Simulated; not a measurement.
Molecule: C6H12Cl (charge 0, doublet). It need not be the lowest isomer of its formula. SMILES: CCCC[C](C)Cl
Coordinates optimised at B3LYP-D3(BJ)/def2-TZVP:
```xyz
19

C     -3.4493    -0.7022    -0.9041
C     -2.3887    -0.7953     0.1889
C     -1.0059    -0.3602    -0.2874
C      0.0621    -0.4542     0.8194
C      1.4220    -0.0360     0.3862
C      2.3125    -0.8975    -0.4320
Cl     1.6892     1.6787     0.2494
H     -3.1929    -1.3371    -1.7556
H     -3.5436     0.3218    -1.2729
H     -4.4285    -1.0160    -0.5380
H     -2.3357    -1.8231     0.5626
H     -2.6849    -0.1761     1.0418
H     -1.0478     0.6705    -0.6502
H     -0.7004    -0.9781    -1.1377
H      0.1202    -1.4909     1.1679
H     -0.2565     0.1529     1.6710
H      2.0804    -0.8307    -1.5046
H      3.3601    -0.6158    -0.3141
H      2.1959    -1.9418    -0.1347
```
Charge 0, spin multiplicity 2.


Quantity: enthalpy of formation at 298 K (from the atomisation energy, B3LYP-D3(BJ)/def2-TZVP harmonic zero-point and thermal terms from the program, and the atoms' enthalpies of formation in the G2/97 table; no spin-orbit terms, and no core term in the frozen-core levels), in kJ/mol. Correlated levels leave the core frozen unless marked. UHF or UKS for open shells. Spin-orbit coupling is left out. Non-relativistic. The coupled-cluster limit lacks core correlation, which all-electron functionals hold. CBS(X,Y): correlation extrapolated as X^-3; Hartree-Fock from the larger set. The bracket is a focal-point correction in the basis named.

| level | program | enthalpy of formation at 298 K (kJ/mol) |
|---|---|---|
| HF/cc-pV(Q+d)Z | unnamed code | 1768.7 |

**Question.** Predict the RI-MP2/CBS(cc-pV(T+d)Z,cc-pV(Q+d)Z)+[CCSD(T)-MP2]/cc-pV(T+d)Z result.

**Answer.** -19.1 kJ/mol, so HF/cc-pV(Q+d)Z differs from it by 1787.8 kJ/mol.
